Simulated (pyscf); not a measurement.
# Four-centre exchange: `[NH2][NH2]` + `[GaH3]` → `[NH2][GaH2]` + `[NH3]`

Gas phase, singlet surface, charge 0. Bonds broken: N1–N2, Ga7–H8. Bonds formed: N1–Ga7, N2–H8. Single points on ωB97X-D3(BJ)/def2-SVP structures (PySCF, gas phase). Correlated levels are frozen-core, on RHF or UHF. ΔMP2 is the change of the MP2 total energy from the triple- to the quadruple-zeta basis.

Transition state (Å):

```xyz
10

N     -0.9455    -0.9566    -0.3347
N     -2.0943     0.8159     0.1878
H     -1.2958    -1.2909     0.5612
H     -1.0936    -1.6947    -1.0322
H     -1.6831     1.7036    -0.1263
H     -2.4761     0.4163    -0.6727
Ga     0.6257     0.2190    -0.1272
H     -0.5376     0.8354     0.9604
H      1.9528    -0.4532     0.3876
H      0.6410     1.2741    -1.3031
```

One imaginary mode, 1394i cm⁻¹; descent along it reached the two sides named, in the forms told below.

```
bond    change  reactant side (Å)  saddle  product side
------  ------  -----------------  ------  ------------
N1–N2   breaks              1.418   2.176           2.9
Ga7–H8  breaks              1.576   1.708           2.8
N1–Ga7   forms              2.147   1.973         1.881
N2–H8    forms                3.5   1.738         1.020
```

Electronic energies relative to the separated reactants (kJ/mol):

```tsv
level	barrier	reaction energy	reverse barrier
ωB97X-D3(BJ)/def2-TZVP	281.3	-226.0	507.4
PBE/def2-TZVP	207.9	-222.7	430.5
r²SCAN/def2-TZVP	219.8	-235.1	454.8
B3LYP-D3(BJ)/def2-TZVP	243.2	-226.1	469.2
PBE0-D3(BJ)/def2-TZVP	256.9	-222.9	479.8
M06-2X/def2-TZVP	275.2	-238.7	514.0
ωB97M-D3(BJ)/def2-TZVP	276.1	-224.8	500.9
HF/def2-TZVP	404.9	-220.2	625.2
MP2/def2-QZVPP	276.7	-255.2	531.9
CCSD/def2-TZVPP	284.0	-237.5	521.5
CCSD(T)/def2-TZVPP	241.9	-239.8	481.7
CCSD(T)/def2-TZVPP + ΔMP2(QZVPP)	243.0	-243.1	486.1
```

With CCSD(T)/def2-TZVPP + ΔMP2(QZVPP) energies and thermal terms (ideal gas, 1 atm, RRHO with modes under 100 cm⁻¹ raised to 100, one conformer, R ln 2 for rigid chiral ones), in kJ/mol:

```csv
T (K),ΔH‡,ΔG‡,ΔH,ΔG
298,236.6,277.8,-239.4,-239.8
600,240.2,318.3,-236.9,-241.2
900,244.3,356.4,-236.2,-243.6
1200,248.0,393.3,-236.4,-246.1
```

On the reactant side the descent ends in an adduct with a Ga–N contact, 111.2 kJ/mol under the separated species and 392.5 kJ/mol under the saddle at ωB97X-D3(BJ)/def2-TZVP. On the product side the descent ends in an adduct with a Ga–N contact (not fully relaxed), 82.2 kJ/mol under the separated species and 589.6 kJ/mol under the saddle at ωB97X-D3(BJ)/def2-TZVP. What is counted as formed (Ga–N) is already present as a longer contact in the reactant adduct; forming that adduct is a step of its own. This is the saddle that the search found; another between the same sides may lie lower. The saddle's closed-shell solution is unstable to symmetry breaking, while those of the separated reactants and products are stable. The saddle was located on this restricted solution, and an open-shell singlet path may lie lower, so treat the barriers with care. The CCSD(T) − MP2 part came from the unnamed code, without density fitting, on the same reference. The largest closed-shell T1 diagnostic is 0.032, which may signal static correlation. The frozen core leaves the outer d or s,p core shells of the metals and heavy elements correlated in the MP2 and CC values, and def2-TZVPP describes them poorly, which can shift differences by a few kcal/mol. Elements up to Kr have no core potential and no relativistic terms here.
